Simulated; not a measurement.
in.yaml

```yaml
crystal:
  periodic: [false, false, false]
  atoms:
    - {symbol: Ge, position_ang: [0.000000, -0.061716, 0.538539]}
    - {symbol: O, position_ang: [0.000000, 0.194867, -2.525737]}
    - {symbol: H, position_ang: [0.000000, 1.354514, 1.280624]}
basis:
  gaussian: {orbitals: cc-pVDZ}
magnetization: {spin_polarized: false, initial_magnetization: 1}
hamiltonian: {pseudopotentials: {relativity: scalar}}
correlation: {active_space: {window: {electrons: 5, orbitals: 5}, states: [{multiplicity: 2, weights: [1, 1]}]}}
scf: {lower_state_search: off}
output: {forces: true}
```

```sh
$ dft run in.yaml --threads 1 --pin off --events-out ev --progress --plain --max-ram 2393MiB
```

Log:

```
these checks for a lower state are left out or cut short: stability, starts, cluster_reference, orbital_swaps, neighbouring_geometries, increment
821 factors; integrals over basis functions are off by at most 1.0e-7 eV
mean field evaluation 1: about -58961.1198 eV, gradient 6.7e1 eV
mean field evaluation 2: about -58961.1247 eV, gradient 6.7e1 eV
mean field evaluation 4: about -58966.1992 eV, gradient 5.5e1 eV
mean field evaluation 8: about -58985.8923 eV, gradient 2.0e0 eV
mean field evaluation 16: about -58985.9091 eV, gradient 1.7e-1 eV
mean field -58986.86452779 eV, -2167.7272886636 hartree, gradient 2.0e-6 eV, S^2 0.750000; 0 other end points of the search recorded, 0 dependent functions left out
reference -58986.86452779 eV, -2167.7272886636 hartree; 21, 20 occupied and 25, 26 virtual orbitals, 821 factors
state -58989.47766477 eV, -2167.8233196764 hartree
state -58989.33682804 eV, -2167.8181440218 hartree
the calculation of the forces begins
Total energy: -58989.40724641 eV, -2167.8207318491 hartree
Relativity: scalar
Atom 0 at     0.000000    -0.061716     0.538539 Å, force    -0.000000     0.013564    -0.407796 eV/Å
Atom 1 at     0.000000     0.194867    -2.525737 Å, force     0.000000     0.044374     0.652357 eV/Å
Atom 2 at     0.000000     1.354514     1.280624 Å, force     0.000000    -0.057939    -0.244561 eV/Å
Dipole moment:     0.000000    -0.008370     0.201586 e Å
Checks for a lower state left out: stability, starts, cluster_reference, orbital_swaps, neighbouring_geometries, increment
```

Natural occupations, averaged over the states: 1.5036 1.4627 1.4317 0.5333 0.0687.

The total printed last is the weighted mean of the 2 states, 0.070 eV above the lowest of them, and is no single state's energy.

Forces (eV/Å):
```
Ge   0.000  0.014 -0.408
O    0.000  0.044  0.652
H    0.000 -0.058 -0.245
```

Ran on 1 thread of Arm Neoverse V2, shared host: 1.7 s wall, 0.12 GiB peak host memory.
